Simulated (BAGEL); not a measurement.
# [CH3]− (SMILES [CH3-]): FCI/STO-3G (density fitting with cc-pvqz-jkfit)

Aim: the vertical singlet–triplet gap of [CH3]− at FCI/STO-3G (density fitting with cc-pvqz-jkfit), from 2 runs. 

The results are computed with BAGEL 1.2.2.

## (1) The structure to begin with

[CH3]− has 4 atoms, charge -1, and is taken as a singlet. As SMILES, `[CH3-]`. Geometry: relaxed at PBE0-D4/def2-TZVPD.

Bond lengths: C1–H2 1.111 Å, C1–H3 1.111 Å, C1–H4 1.111 Å. Angles: H2–C1–H3 104.7°, H2–C1–H4 104.7°, H3–C1–H4 104.7°.

## (2) The energy at FCI/STO-3G (density fitting with cc-pvqz-jkfit)

The input, input.json:

```json
{ "bagel": [

{
  "title": "molecule",
  "basis": "sto-3g",
  "df_basis": "cc-pvqz-jkfit",
  "angstrom": "true",
  "geometry": [
    { "atom": "C", "xyz": [      -0.146350,      -0.155270,       0.261210 ] },
    { "atom": "H", "xyz": [       0.134550,       0.900100,       0.465250 ] },
    { "atom": "H", "xyz": [      -0.783290,      -0.107350,      -0.647820 ] },
    { "atom": "H", "xyz": [       0.795090,      -0.637480,      -0.078660 ] }
  ]
},

{
  "title": "hf",
  "charge": -1
},

{
  "title": "fci",
  "nstate": 1,
  "charge": -1,
  "ncore": 1
}

]}
```

Run with:

```sh
$ BAGEL_NUM_THREADS=1 BAGEL input.json > input.out
```

Output:

```text
* using 1 threads per process

  ===============================================================
  ===============================================================

  *** Geometry ***

  { "atom" : "C", "xyz" : [     -0.276561,     -0.293418,      0.493615 ] },
  { "atom" : "H", "xyz" : [      0.254263,      1.700942,      0.879195 ] },
  { "atom" : "H", "xyz" : [     -1.480204,     -0.202862,     -1.224202 ] },
  { "atom" : "H", "xyz" : [      1.502502,     -1.204663,     -0.148646 ] },

  Number of auxiliary basis functions:      259

  Since a DF basis is specified, we compute 2- and 3-index integrals:
    o Being stored without compression. Storage requirement is 0.000 GB

  Number of basis functions:        8
  Number of electrons      :        9

    * METHOD: MOLECULE                             0.03

  *** RHF ***

  === Nuclear Repulsion ===
     9.4756652257

      * DIIS with orbital gradients will be used.

  === RHF iteration (sto-3g) ===
      0        -38.78816665          0.04579661           0.00
      1        -38.83106058          0.00435248           0.00
      2        -38.83198297          0.00126121           0.00
      3        -38.83214442          0.00005245           0.00
      4        -38.83214467          0.00000494           0.00
      5        -38.83214467          0.00000021           0.00
      6        -38.83214467          0.00000000           0.00
    * SCF iteration converged.

    * Permanent dipole moment:
           (   -0.230497,    -0.244567,     0.411435) a.u.

    * METHOD: HF                                   0.02

  ---------------------------
        FCI calculation
  ---------------------------

  Performs exactly the same way as Knowles & Handy 1984 CPL

  o alpha-beta strings
      length:            70
  o size of the space
      determinant space:  1225
      spin-adapted space: 490

  o single displacement lists (alpha)
      length:           560
  o single displacement lists (beta)
      length:           560

     guess   0:   closed 1111...              open .......

  === FCI iteration ===

      0  0       -38.83214467     9.28e-03      0.00
      1  0       -38.88848086     2.40e-03      0.00
      2  0       -38.89105121     5.13e-04      0.00
      3  0       -38.89115507     8.50e-05      0.00
      4  0       -38.89115875     2.05e-05      0.00
      5  0       -38.89115895     3.90e-06      0.00
      6  0       -38.89115896     6.87e-07      0.00
      7  0       -38.89115896     1.39e-07      0.00
      8  0       -38.89115896     3.20e-08      0.00
      9  0       -38.89115896     6.86e-09      0.00
     10  0       -38.89115896     1.07e-09      0.00
     11  0       -38.89115896     1.65e-10      0.00
     12  0 *     -38.89115896     2.72e-11      0.00

     * ci vector, state   0, <S^2> = 0.0000
       2222...     0.9829239080
       22.22..    -0.0653998061
       2.22.2.    -0.0653907473

    * METHOD: FCI                                  0.01

  ===============================================================
```

It took 0.22 s on 1 thread of Arm Neoverse V2, shared host.

## (3) The triplet at the same level

The input, calc.json:

```json
{ "bagel" : [

{
  "title" : "molecule",
  "basis" : "sto-3g",
  "df_basis" : "cc-pvqz-jkfit",
  "angstrom" : true,
  "geometry" : [
    { "atom" : "C", "xyz" : [   -0.146350,   -0.155270,    0.261210 ] },
    { "atom" : "H", "xyz" : [    0.134550,    0.900100,    0.465250 ] },
    { "atom" : "H", "xyz" : [   -0.783290,   -0.107350,   -0.647820 ] },
    { "atom" : "H", "xyz" : [    0.795090,   -0.637480,   -0.078660 ] }
  ]
},
{
  "title" : "hf",
  "charge" : -1
},
{
  "title" : "fci",
  "nstate" : 1,
  "charge" : -1,
  "ncore" : 1,
  "nspin" : 2
}

]}
```

Run with:

```sh
$ BAGEL_NUM_THREADS=1 BAGEL calc.json > calc.out
```

Output:

```text
* using 1 threads per process

  ===============================================================
  ===============================================================

  *** Geometry ***

  { "atom" : "C", "xyz" : [     -0.276561,     -0.293418,      0.493615 ] },
  { "atom" : "H", "xyz" : [      0.254263,      1.700942,      0.879195 ] },
  { "atom" : "H", "xyz" : [     -1.480204,     -0.202862,     -1.224202 ] },
  { "atom" : "H", "xyz" : [      1.502502,     -1.204663,     -0.148646 ] },

  Number of auxiliary basis functions:      259

  Since a DF basis is specified, we compute 2- and 3-index integrals:
    o Being stored without compression. Storage requirement is 0.000 GB

  Number of basis functions:        8
  Number of electrons      :        9

    * METHOD: MOLECULE                             0.03

  *** RHF ***

  === Nuclear Repulsion ===
     9.4756652257

      * DIIS with orbital gradients will be used.

  === RHF iteration (sto-3g) ===
      0        -38.78816665          0.04579661           0.00
      1        -38.83106058          0.00435248           0.00
      2        -38.83198297          0.00126121           0.00
      3        -38.83214442          0.00005245           0.00
      4        -38.83214467          0.00000494           0.00
      5        -38.83214467          0.00000021           0.00
      6        -38.83214467          0.00000000           0.00
    * SCF iteration converged.

    * Permanent dipole moment:
           (   -0.230497,    -0.244567,     0.411435) a.u.

    * METHOD: HF                                   0.02

  ---------------------------
        FCI calculation
  ---------------------------

  Performs exactly the same way as Knowles & Handy 1984 CPL

  o alpha-beta strings
      length:            56
  o size of the space
      determinant space:  735
      spin-adapted space: 588

  o single displacement lists (alpha)
      length:           315
  o single displacement lists (beta)
      length:           525

     guess   0:   closed 111....              open ...11..

  === FCI iteration ===

      0  0       -38.41079397     1.05e-02      0.00
      1  0       -38.46384774     2.59e-03      0.00
      2  0       -38.46620097     5.43e-04      0.00
      3  0       -38.46631994     1.40e-04      0.00
      4  0       -38.46632929     4.42e-05      0.00
      5  0       -38.46633033     1.62e-05      0.00
      6  0       -38.46633047     4.67e-06      0.00
      7  0       -38.46633048     1.21e-06      0.00
      8  0       -38.46633048     4.45e-07      0.00
      9  0       -38.46633048     1.68e-07      0.00
     10  0       -38.46633048     1.46e-07      0.00
     11  0       -38.46633048     5.87e-08      0.00
     12  0       -38.46633048     3.56e-08      0.00
     13  0       -38.46633048     5.09e-08      0.00
     14  0       -38.46633048     1.23e-07      0.00
     15  0       -38.46633048     4.13e-07      0.00
     16  0       -38.46633048     1.39e-06      0.00
     17  0       -38.46633048     1.54e-06      0.00
     18  0       -38.46633048     3.95e-07      0.00
     19  0       -38.46633048     9.20e-08      0.00
    ** throwing out 1 trial vectors **
     20  0       -38.46633048     2.12e-08      0.00
    ** throwing out 1 trial vectors **
     21  0       -38.46633048     5.14e-09      0.00
    ** throwing out 1 trial vectors **
     22  0       -38.46633048     1.08e-09      0.00
    ** throwing out 1 trial vectors **
     23  0       -38.46633048     2.50e-10      0.00
    ** throwing out 1 trial vectors **
     24  0 *     -38.46633048     5.75e-11      0.00

     * ci vector, state   0, <S^2> = 2.0000
       222aa..     0.9763491088
       2.2aa2.    -0.0678749272

    * METHOD: FCI                                  0.01

  ===============================================================
```

It took 0.22 s on 1 thread of Arm Neoverse V2, shared host.

## (4) Summary of results

Level: FCI/STO-3G (density fitting with cc-pvqz-jkfit), 1 core orbital frozen.

| quantity | value |
| --- | --- |
| singlet: total energy | -38.89116 Eh |
| triplet: total energy | -38.46633 Eh |
| vertical energy of the triplet above the singlet | 11.560 eV |

What this shows: At this shape the triplet lies 11.56 eV (267 kcal/mol) above the singlet. For an anion a state so high probably lies above electron detachment. In a minimal basis such a difference can be off by several eV, whatever the method.
